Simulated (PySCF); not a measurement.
# CHO···H2O···C2H2N: magnetic exchange

Aim: compute the magnetic exchange of CHO···H2O···C2H2N.

Computed with PySCF 2.14.0 and routines of our own; the level stands in each step. Atoms count from 0.

### 1 The system as given

11 atoms, charge 0, high-spin multiplicity 3; geometry from: GFN2-xTB fragments, placed rigidly.

The system (radical pair across a spacer): CHO···H2O···C2H2N. The radical centres are 5.52 Å apart, face to face; the spin sites are atoms 0, 1, 2 (1 unpaired) and atoms 3, 4, 5, 6, 7 (1 unpaired).

### 2 Magnetic exchange: CASSCF and SC-NEVPT2/def2-SVP (2,2)

Job settings and geometry (Å):

```
{"job": {"kind": "cas", "basis": "def2-SVP", "active": "magnetic", "zfs": true}, "charge": 0, "high_spin_multiplicity": 3, "spin_sites": [[[0, 1, 2], 1], [[3, 4, 5, 6, 7], 1]]}
C      0.009100     0.161400    -3.262100
O     -1.061500     0.657800    -3.262100
H      0.980400     0.674100    -3.262100
C      0.009100     0.161400     2.258300
C      0.009800    -1.193100     2.258400
N      0.009300    -2.355700     2.258400
H      0.935600     0.706600     2.258400
H     -0.919200     0.703400     2.258400
O      0.009100     0.540800    -0.501800
H      0.009100    -0.028300    -1.274100
H      0.009100    -0.028400     0.270300
```

Method: CASSCF and SC-NEVPT2/def2-SVP spin states, gas phase.

Command:

```bash
$ OMP_NUM_THREADS=1 python exch_run.py task.json out
```

The driver reads the jobs from task.json and runs them one after another.

What it wrote:

```text
start orbitals: natural orbitals of the high-spin HF determinant (converged)
active space: 2 electrons in 2 orbitals, 22 closed; orbitals optimised for multiplicities 3 1
macro   0  E = -320.2784992966  dE =  0.000e+00  |g| = 7.601e-02
macro   1  E = -320.2806010884  dE = -2.102e-03  |g| = 4.567e-02
macro   2  E = -320.2829670111  dE = -2.366e-03  |g| = 5.821e-02
macro   3  E = -320.2834889477  dE = -5.219e-04  |g| = 3.790e-02
macro   4  E = -320.2837812706  dE = -2.923e-04  |g| = 2.103e-02
macro   5  E = -320.2838148555  dE = -3.358e-05  |g| = 5.449e-03
macro   6  E = -320.2838191457  dE = -4.290e-06  |g| = 2.418e-03
macro   7  E = -320.2838209827  dE = -1.837e-06  |g| = 1.361e-03
macro   8  E = -320.2838213213  dE = -3.386e-07  |g| = 8.907e-04
macro   9  E = -320.2838214006  dE = -7.933e-08  |g| = 2.947e-04
CASSCF converged, mean energy = -320.2838214006
2S+1 = 3  root 0  E(CAS) = -320.28380983  E(NEVPT2) = -321.19700144  occupations 1.000 1.000
2S+1 = 1  root 0  E(CAS) = -320.28383297  E(NEVPT2) = -321.19704383  occupations 1.023 0.977
2S+1 = 1  root 1  E(CAS) = -319.92920111  E(NEVPT2) = -321.03820300  occupations 2.000 0.000
2S+1 = 1  root 2  E(CAS) = -319.84726596  E(NEVPT2) = -320.90144857  occupations 2.000 0.000
D(spin-spin) = -0.0161 cm-1, E/D = 0.021
D(spin-orbit) = 0.0000 cm-1, D(total) = -0.0162 cm-1, E/D = 0.021
```

Run time: 4 s. Hardware: 1 thread of AMD EPYC 9R14, shared host.

Key values:

| quantity | value |
| --- | --- |
| J (CASSCF) | -3 cm⁻¹ |
| J (NEVPT2) | -5 cm⁻¹ |
| low less high spin (NEVPT2) | 0.0 kcal/mol |
| diradical index y0 | 0.98 |
| zero-field D | -0.016 cm⁻¹ |

Mulliken spin populations of the high-spin state:

| atom | value (e) |
| --- | --- |
| C0 | 0.71 |
| O1 | 0.20 |
| H2 | 0.09 |
| C3 | 0.84 |
| C4 | 0.01 |
| N5 | 0.14 |
| H6 | 0.00 |
| H7 | 0.00 |
| O8 | 0.01 |
| H9 | 0.00 |
| H10 | -0.01 |

Orbitals, density, ELF and potential are computed afterwards from the orbital file.

The spin density lies nearest to C0, C3 about 30 % each; O1 11 %; H2 7 %; N5 7 %.

### 3 Magnetic exchange: HF/def2-SVP

The job, as its differences from that of step 2:

```diff
@@ -1,2 +1,2 @@
-{"job": {"kind": "cas", "basis": "def2-SVP", "active": "magnetic", "zfs": true}, "charge": 0, "high_spin_multiplicity": 3, "spin_sites": [[[0, 1, 2], 1], [[3, 4, 5, 6, 7], 1]]}
+{"job": {"kind": "bs", "xc": "HF", "basis": "def2-SVP", "rks": true}, "charge": 0, "high_spin_multiplicity": 3, "spin_sites": [[[0, 1, 2], 1], [[3, 4, 5, 6, 7], 1]]}
 C      0.009100     0.161400    -3.262100
```

Method: HF/def2-SVP high-spin, broken-symmetry and restricted single points, gas phase.

What it wrote:

```text
high-spin state, multiplicity 3
final grid: 93896 points
cycle   1  E = -320.0567808006  dE =  6.306e-01  |g| = 6.631e-01  |ddm| = 2.433e+00
cycle   2  E = -320.1816516510  dE = -1.249e-01  |g| = 5.269e-01  |ddm| = 8.437e-01
cycle   3  E = -320.2929517231  dE = -1.113e-01  |g| = 8.358e-02  |ddm| = 3.993e-01
cycle   4  E = -320.2994299082  dE = -6.478e-03  |g| = 4.243e-02  |ddm| = 1.281e-01
cycle   5  E = -320.3016410735  dE = -2.211e-03  |g| = 2.222e-02  |ddm| = 7.572e-02
cycle   6  E = -320.3027259784  dE = -1.085e-03  |g| = 1.514e-02  |ddm| = 4.636e-02
cycle   7  E = -320.3035040760  dE = -7.781e-04  |g| = 1.074e-02  |ddm| = 4.164e-02
cycle   8  E = -320.3039803548  dE = -4.763e-04  |g| = 8.620e-03  |ddm| = 3.235e-02
cycle   9  E = -320.3043673050  dE = -3.870e-04  |g| = 5.895e-03  |ddm| = 3.565e-02
cycle  10  E = -320.3046131892  dE = -2.459e-04  |g| = 3.772e-03  |ddm| = 3.555e-02
cycle  11  E = -320.3047103052  dE = -9.712e-05  |g| = 2.134e-03  |ddm| = 2.314e-02
cycle  12  E = -320.3047409249  dE = -3.062e-05  |g| = 1.146e-03  |ddm| = 1.431e-02
cycle  13  E = -320.3047465268  dE = -5.602e-06  |g| = 7.183e-04  |ddm| = 4.335e-03
cycle  14  E = -320.3047487542  dE = -2.227e-06  |g| = 3.985e-04  |ddm| = 3.466e-03
cycle  15  E = -320.3047491938  dE = -4.396e-07  |g| = 2.804e-04  |ddm| = 1.089e-03
cycle  16  E = -320.3047494287  dE = -2.349e-07  |g| = 2.308e-04  |ddm| = 6.266e-04
cycle  17  E = -320.3047496713  dE = -2.426e-07  |g| = 1.952e-04  |ddm| = 7.008e-04
cycle  18  E = -320.3047499711  dE = -2.997e-07  |g| = 1.452e-04  |ddm| = 1.087e-03
cycle  19  E = -320.3047501700  dE = -1.990e-07  |g| = 9.393e-05  |ddm| = 1.124e-03
cycle  20  E = -320.3047502458  dE = -7.582e-08  |g| = 5.313e-05  |ddm| = 8.260e-04
cycle  21  E = -320.3047502619  dE = -1.608e-08  |g| = 2.914e-05  |ddm| = 4.065e-04
cycle  22  E = -320.3047502657  dE = -3.806e-09  |g| = 1.948e-05  |ddm| = 1.322e-04
converged SCF energy = -320.3047502657

broken-symmetry state, M_S = 0, start: spins of the second site flipped
final grid: 93896 points
cycle   1  E = -320.2949554122  dE = -1.648e-02  |g| = 5.666e-02  |ddm| = 1.760e-01
cycle   2  E = -320.2994085907  dE = -4.453e-03  |g| = 3.440e-02  |ddm| = 8.398e-02
cycle   3  E = -320.3022783106  dE = -2.870e-03  |g| = 1.799e-02  |ddm| = 8.737e-02
cycle   4  E = -320.3030360190  dE = -7.577e-04  |g| = 1.435e-02  |ddm| = 3.437e-02
cycle   5  E = -320.3036742779  dE = -6.383e-04  |g| = 9.742e-03  |ddm| = 3.668e-02
cycle   6  E = -320.3041893553  dE = -5.151e-04  |g| = 7.135e-03  |ddm| = 3.911e-02
cycle   7  E = -320.3045869189  dE = -3.976e-04  |g| = 4.273e-03  |ddm| = 4.764e-02
cycle   8  E = -320.3047159725  dE = -1.291e-04  |g| = 2.534e-03  |ddm| = 2.734e-02
cycle   9  E = -320.3047489586  dE = -3.299e-05  |g| = 1.641e-03  |ddm| = 1.188e-02
cycle  10  E = -320.3047616368  dE = -1.268e-05  |g| = 1.020e-03  |ddm| = 7.163e-03
cycle  11  E = -320.3047663537  dE = -4.717e-06  |g| = 4.784e-04  |ddm| = 5.050e-03
cycle  12  E = -320.3047671188  dE = -7.651e-07  |g| = 2.831e-04  |ddm| = 1.818e-03
cycle  13  E = -320.3047673563  dE = -2.375e-07  |g| = 2.066e-04  |ddm| = 7.471e-04
cycle  14  E = -320.3047674770  dE = -1.207e-07  |g| = 1.778e-04  |ddm| = 4.321e-04
cycle  15  E = -320.3047675999  dE = -1.229e-07  |g| = 1.536e-04  |ddm| = 4.420e-04
cycle  16  E = -320.3047677840  dE = -1.841e-07  |g| = 1.167e-04  |ddm| = 8.219e-04
cycle  17  E = -320.3047679423  dE = -1.583e-07  |g| = 6.096e-05  |ddm| = 1.149e-03
cycle  18  E = -320.3047679795  dE = -3.722e-08  |g| = 2.603e-05  |ddm| = 7.203e-04
cycle  19  E = -320.3047679816  dE = -2.067e-09  |g| = 1.686e-05  |ddm| = 1.455e-04
converged SCF energy = -320.3047679816

<S^2> high spin = 2.1964, broken symmetry = 1.1969
E(HS) - E(BS) = 3.89 cm-1
J_noodleman = -3.89 cm-1
J_unprojected = -1.94 cm-1
J_yamaguchi = -3.89 cm-1

restricted closed-shell singlet
final grid: 93896 points
cycle   1  E = -319.5758049775  dE =  3.759e-01  |g| = 1.136e+00  |ddm| = 2.557e+00
cycle   2  E = -319.5125669937  dE =  6.324e-02  |g| = 1.373e+00  |ddm| = 2.910e+00
cycle   3  E = -319.9678594268  dE = -4.553e-01  |g| = 5.316e-01  |ddm| = 9.897e-01
cycle   4  E = -320.0931439015  dE = -1.253e-01  |g| = 2.574e-01  |ddm| = 1.793e+00
cycle   5  E = -320.1120710361  dE = -1.893e-02  |g| = 1.209e-01  |ddm| = 2.366e-01
cycle   6  E = -320.1173417263  dE = -5.271e-03  |g| = 2.717e-02  |ddm| = 1.654e-01
cycle   7  E = -320.1177053223  dE = -3.636e-04  |g| = 9.256e-03  |ddm| = 4.648e-02
cycle   8  E = -320.1178010688  dE = -9.575e-05  |g| = 5.586e-03  |ddm| = 2.897e-02
cycle   9  E = -320.1178352965  dE = -3.423e-05  |g| = 6.058e-03  |ddm| = 2.124e-02
cycle  10  E = -320.1178547765  dE = -1.948e-05  |g| = 2.795e-03  |ddm| = 1.286e-02
cycle  11  E = -320.1178591694  dE = -4.393e-06  |g| = 5.426e-04  |ddm| = 7.094e-03
cycle  12  E = -320.1178595169  dE = -3.475e-07  |g| = 1.384e-04  |ddm| = 2.448e-03
cycle  13  E = -320.1178595573  dE = -4.044e-08  |g| = 6.830e-05  |ddm| = 8.058e-04
cycle  14  E = -320.1178595654  dE = -8.080e-09  |g| = 4.171e-05  |ddm| = 3.178e-04
converged SCF energy = -320.1178595654
```

Run time: 2.4 s. Hardware: 1 thread of AMD EPYC 9R14, shared host.

The high-spin determinant is itself spin-contaminated (⟨S²⟩ 2.20 against 2.00), which the projection doesn't allow for.

From this job:

| quantity | value |
| --- | --- |
| J (Yamaguchi) | -4 cm⁻¹ |
| low less high spin, projected | 0.0 kcal/mol |
| closed shell less high spin (no spin gap: the broken-symmetry state lies far lower) | 117.3 kcal/mol |

### 4 Magnetic exchange: r2SCAN/def2-SVP

The job, as its differences from that of step 3:

```diff
@@ -1,2 +1,2 @@
-{"job": {"kind": "bs", "xc": "HF", "basis": "def2-SVP", "rks": true}, "charge": 0, "high_spin_multiplicity": 3, "spin_sites": [[[0, 1, 2], 1], [[3, 4, 5, 6, 7], 1]]}
+{"job": {"kind": "bs", "xc": "r2SCAN", "grid": 2, "basis": "def2-SVP", "rks": true}, "charge": 0, "high_spin_multiplicity": 3, "spin_sites": [[[0, 1, 2], 1], [[3, 4, 5, 6, 7], 1]]}
 C      0.009100     0.161400    -3.262100
```

Method: r2SCAN/def2-SVP high-spin, broken-symmetry and restricted single points, gas phase.

What it wrote:

```text
high-spin state, multiplicity 3
final grid: 93896 points
cycle   1  E = -321.9194325395  dE = -2.423e-02  |g| = 1.418e-01  |ddm| = 4.374e-01
cycle   2  E = -321.8749454591  dE =  4.449e-02  |g| = 3.599e-01  |ddm| = 3.342e-01
cycle   3  E = -321.9299269856  dE = -5.498e-02  |g| = 2.877e-02  |ddm| = 2.298e-01
cycle   4  E = -321.9304996392  dE = -5.727e-04  |g| = 1.172e-02  |ddm| = 4.051e-02
cycle   5  E = -321.9306007148  dE = -1.011e-04  |g| = 1.808e-02  |ddm| = 3.303e-02
cycle   6  E = -321.9307936584  dE = -1.929e-04  |g| = 5.124e-03  |ddm| = 1.791e-02
cycle   7  E = -321.9308204504  dE = -2.679e-05  |g| = 1.714e-03  |ddm| = 1.060e-02
cycle   8  E = -321.9308225386  dE = -2.088e-06  |g| = 9.358e-04  |ddm| = 2.776e-03
cycle   9  E = -321.9308231874  dE = -6.488e-07  |g| = 1.861e-04  |ddm| = 1.379e-03
cycle  10  E = -321.9308232092  dE = -2.185e-08  |g| = 1.657e-04  |ddm| = 3.414e-04
cycle  11  E = -321.9308232212  dE = -1.197e-08  |g| = 4.132e-05  |ddm| = 1.578e-04
cycle  12  E = -321.9308232225  dE = -1.295e-09  |g| = 1.266e-05  |ddm| = 6.304e-05
converged SCF energy = -321.9308232225

broken-symmetry state, M_S = 0, start: spins of the second site flipped
final grid: 93896 points
cycle   1  E = -321.9302473424  dE = -5.379e-03  |g| = 1.774e-02  |ddm| = 1.949e-01
cycle   2  E = -321.9306942190  dE = -4.469e-04  |g| = 1.436e-02  |ddm| = 5.342e-02
cycle   3  E = -321.9306720625  dE =  2.216e-05  |g| = 1.928e-02  |ddm| = 2.415e-02
cycle   4  E = -321.9308801687  dE = -2.081e-04  |g| = 4.854e-03  |ddm| = 1.964e-02
cycle   5  E = -321.9308973269  dE = -1.716e-05  |g| = 1.718e-03  |ddm| = 7.611e-03
cycle   6  E = -321.9308982664  dE = -9.395e-07  |g| = 2.712e-03  |ddm| = 3.863e-03
cycle   7  E = -321.9309022668  dE = -4.000e-06  |g| = 5.486e-04  |ddm| = 2.662e-03
cycle   8  E = -321.9309025499  dE = -2.831e-07  |g| = 2.584e-04  |ddm| = 1.014e-03
cycle   9  E = -321.9309026238  dE = -7.387e-08  |g| = 7.885e-05  |ddm| = 5.198e-04
cycle  10  E = -321.9309026319  dE = -8.162e-09  |g| = 3.369e-05  |ddm| = 1.817e-04
converged SCF energy = -321.9309026319

<S^2> high spin = 2.0259, broken symmetry = 1.0220
E(HS) - E(BS) = 17.43 cm-1
J_noodleman = -17.43 cm-1
J_unprojected = -8.71 cm-1
J_yamaguchi = -17.36 cm-1

restricted closed-shell singlet
final grid: 93896 points
cycle   1  E = -317.2651411687  dE =  4.367e+00  |g| = 2.626e+00  |ddm| = 3.430e+00
cycle   2  E = -257.0179950868  dE =  6.025e+01  |g| = 8.773e+00  |ddm| = 4.599e+01
cycle   3  E = -290.6020081927  dE = -3.358e+01  |g| = 5.018e+00  |ddm| = 4.608e+01
cycle   4  E = -320.9076236197  dE = -3.031e+01  |g| = 1.694e+00  |ddm| = 2.017e+01
cycle   5  E = -320.7471177201  dE =  1.605e-01  |g| = 1.951e+00  |ddm| = 3.458e+00
cycle   6  E = -321.6582858814  dE = -9.112e-01  |g| = 5.467e-01  |ddm| = 3.069e+00
cycle   7  E = -321.4181925483  dE =  2.401e-01  |g| = 7.700e-01  |ddm| = 2.465e+00
cycle   8  E = -321.4785660941  dE = -6.037e-02  |g| = 6.564e-01  |ddm| = 3.556e-01
cycle   9  E = -321.8640642744  dE = -3.855e-01  |g| = 2.481e-01  |ddm| = 1.471e+00
cycle  10  E = -321.6041898316  dE =  2.599e-01  |g| = 6.213e-01  |ddm| = 9.961e-01
cycle  11  E = -321.6617632026  dE = -5.757e-02  |g| = 6.055e-01  |ddm| = 2.140e-01
cycle  12  E = -321.4932948647  dE =  1.685e-01  |g| = 6.314e-01  |ddm| = 7.276e-01
cycle  13  E = -321.5561983886  dE = -6.290e-02  |g| = 6.213e-01  |ddm| = 3.248e-01
cycle  14  E = -321.5199841470  dE =  3.621e-02  |g| = 6.266e-01  |ddm| = 1.667e-01
cycle  15  E = -321.7681011075  dE = -2.481e-01  |g| = 4.168e-01  |ddm| = 2.202e+00
cycle  16  E = -321.5694951646  dE =  1.986e-01  |g| = 6.256e-01  |ddm| = 2.088e+00
cycle  17  E = -321.6582208241  dE = -8.873e-02  |g| = 5.912e-01  |ddm| = 3.188e-01
cycle  18  E = -321.4869047270  dE =  1.713e-01  |g| = 6.504e-01  |ddm| = 7.047e-01
cycle  19  E = -321.4779389405  dE =  8.966e-03  |g| = 6.502e-01  |ddm| = 1.173e-01
cycle  20  E = -321.4781075445  dE = -1.686e-04  |g| = 6.538e-01  |ddm| = 6.801e-02
cycle  21  E = -321.4693171276  dE =  8.790e-03  |g| = 6.618e-01  |ddm| = 7.666e-02
cycle  22  E = -321.4720720916  dE = -2.755e-03  |g| = 6.570e-01  |ddm| = 4.251e-02
cycle  23  E = -321.4879652373  dE = -1.589e-02  |g| = 6.375e-01  |ddm| = 1.383e-01
cycle  24  E = -321.6530677742  dE = -1.651e-01  |g| = 5.264e-01  |ddm| = 2.478e+00
cycle  25  E = -321.6925712620  dE = -3.950e-02  |g| = 4.424e-01  |ddm| = 2.639e-01
cycle  26  E = -321.5187386055  dE =  1.738e-01  |g| = 6.338e-01  |ddm| = 2.377e+00
cycle  27  E = -321.4873134607  dE =  3.143e-02  |g| = 6.404e-01  |ddm| = 2.022e-01
cycle  28  E = -321.4995967293  dE = -1.228e-02  |g| = 6.337e-01  |ddm| = 9.025e-02
cycle  29  E = -321.4850958498  dE =  1.450e-02  |g| = 6.439e-01  |ddm| = 1.032e-01
cycle  30  E = -321.4858034489  dE = -7.076e-04  |g| = 6.437e-01  |ddm| = 5.886e-03
cycle  31  E = -321.4900164696  dE = -4.213e-03  |g| = 6.406e-01  |ddm| = 2.767e-02
cycle  32  E = -321.4879406165  dE =  2.076e-03  |g| = 6.418e-01  |ddm| = 2.144e-02
cycle  33  E = -321.4921481729  dE = -4.208e-03  |g| = 6.407e-01  |ddm| = 3.561e-02
cycle  34  E = -301.2553660999  dE =  2.024e+01  |g| = 4.451e+00  |ddm| = 1.414e+01
cycle  35  E = -321.3890135895  dE = -2.013e+01  |g| = 1.054e+00  |ddm| = 1.386e+01
SCF not converged, last energy = -321.3890135895
restart with level shift 0.3
final grid: 93896 points
cycle   1  E = -317.6058387691  dE =  4.026e+00  |g| = 2.446e+00  |ddm| = 3.295e+00
cycle   2  E = -268.9347810658  dE =  4.867e+01  |g| = 6.595e+00  |ddm| = 2.001e+01
cycle   3  E = -302.2926468444  dE = -3.336e+01  |g| = 4.227e+00  |ddm| = 1.974e+01
cycle   4  E = -321.0812683307  dE = -1.879e+01  |g| = 1.465e+00  |ddm| = 1.480e+01
cycle   5  E = -321.5134624917  dE = -4.322e-01  |g| = 1.017e+00  |ddm| = 1.318e+00
cycle   6  E = -321.6259720855  dE = -1.125e-01  |g| = 6.483e-01  |ddm| = 4.186e-01
cycle   7  E = -321.6720422865  dE = -4.607e-02  |g| = 4.924e-01  |ddm| = 2.356e-01
cycle   8  E = -321.7309748454  dE = -5.893e-02  |g| = 2.934e-01  |ddm| = 3.272e-01
cycle   9  E = -321.8493712027  dE = -1.184e-01  |g| = 1.541e-01  |ddm| = 7.949e-01
cycle  10  E = -321.8453662102  dE =  4.005e-03  |g| = 3.742e-01  |ddm| = 7.391e-01
...
cycle  60  E = -321.4236338558  dE =  2.864e-01  |g| = 1.005e+00  |ddm| = 2.187e+00
cycle  61  E = -321.3255219238  dE =  9.811e-02  |g| = 9.998e-01  |ddm| = 3.613e-01
cycle  62  E = -321.2963012904  dE =  2.922e-02  |g| = 9.909e-01  |ddm| = 1.936e-01
cycle  63  E = -321.2746606605  dE =  2.164e-02  |g| = 1.005e+00  |ddm| = 1.159e-01
cycle  64  E = -321.2589847379  dE =  1.568e-02  |g| = 1.022e+00  |ddm| = 8.178e-02
cycle  65  E = -321.2453588533  dE =  1.363e-02  |g| = 1.041e+00  |ddm| = 6.781e-02
cycle  66  E = -321.2620055194  dE = -1.665e-02  |g| = 1.019e+00  |ddm| = 7.795e-02
cycle  67  E = -321.2988522745  dE = -3.685e-02  |g| = 9.574e-01  |ddm| = 9.251e-02
cycle  68  E = -321.5781503182  dE = -2.793e-01  |g| = 7.508e-01  |ddm| = 2.474e+00
cycle  69  E = -321.5955584376  dE = -1.741e-02  |g| = 6.740e-01  |ddm| = 2.025e-01
cycle  70  E = -321.6189491787  dE = -2.339e-02  |g| = 5.996e-01  |ddm| = 1.076e-01
SCF not converged, last energy = -321.6189491787
```

It took 78 s on 1 thread of AMD EPYC 9R14, shared host; peak memory 0.45 GiB.

The closed-shell SCF did not converge, so its energy is left aside; the high-spin and broken-symmetry states did.

Key values:

| quantity | value |
| --- | --- |
| J (Yamaguchi) | -17 cm⁻¹ |
| low less high spin, projected | -0.1 kcal/mol |

### 5 Magnetic exchange: CASSCF and SC-NEVPT2/def2-SVP (6,6)

The job, as its differences from that of step 4:

```diff
@@ -1,2 +1,2 @@
-{"job": {"kind": "bs", "xc": "r2SCAN", "grid": 2, "basis": "def2-SVP", "rks": true}, "charge": 0, "high_spin_multiplicity": 3, "spin_sites": [[[0, 1, 2], 1], [[3, 4, 5, 6, 7], 1]]}
+{"job": {"kind": "cas", "basis": "def2-SVP", "active": "natural", "max": 6, "thr": 0.008, "zfs": false}, "charge": 0, "high_spin_multiplicity": 3, "spin_sites": [[[0, 1, 2], 1], [[3, 4, 5, 6, 7], 1]]}
 C      0.009100     0.161400    -3.262100
```

Level: CASSCF and SC-NEVPT2/def2-SVP spin states, gas phase.

What it wrote:

```text
start orbitals: natural orbitals of the high-spin HF determinant (converged)
active space: 6 electrons in 6 orbitals, 20 closed; orbitals optimised for multiplicities 3 1
macro   0  E = -320.3630015688  dE =  0.000e+00  |g| = 1.045e-01
macro   1  E = -320.3672978763  dE = -4.296e-03  |g| = 3.586e-02
macro   2  E = -320.3677814361  dE = -4.836e-04  |g| = 1.095e-02
macro   3  E = -320.3678061150  dE = -2.468e-05  |g| = 7.545e-03
macro   4  E = -320.3678195911  dE = -1.348e-05  |g| = 4.558e-03
macro   5  E = -320.3678253914  dE = -5.800e-06  |g| = 3.201e-03
macro   6  E = -320.3678279209  dE = -2.529e-06  |g| = 9.363e-04
macro   7  E = -320.3678280912  dE = -1.703e-07  |g| = 2.626e-04
macro   8  E = -320.3678281101  dE = -1.894e-08  |g| = 8.962e-05
CASSCF converged, mean energy = -320.3678281101
2S+1 = 3  root 0  E(CAS) = -320.36781666  E(NEVPT2) = -321.19108741  occupations 1.936 1.935 1.003 1.000 0.064 0.062
2S+1 = 1  root 0  E(CAS) = -320.36783956  E(NEVPT2) = -321.19112711  occupations 1.936 1.935 1.024 0.979 0.064 0.062
```

It took 1.2 s on 1 thread of AMD EPYC 9R14, shared host; peak memory 0.3 GiB.

In short:

| quantity | value |
| --- | --- |
| J (CASSCF) | -3 cm⁻¹ |
| J (NEVPT2) | -4 cm⁻¹ |
| low less high spin (NEVPT2) | 0.0 kcal/mol |
| diradical index y0 | 0.98 |

(Continued in part 2 of 2.)
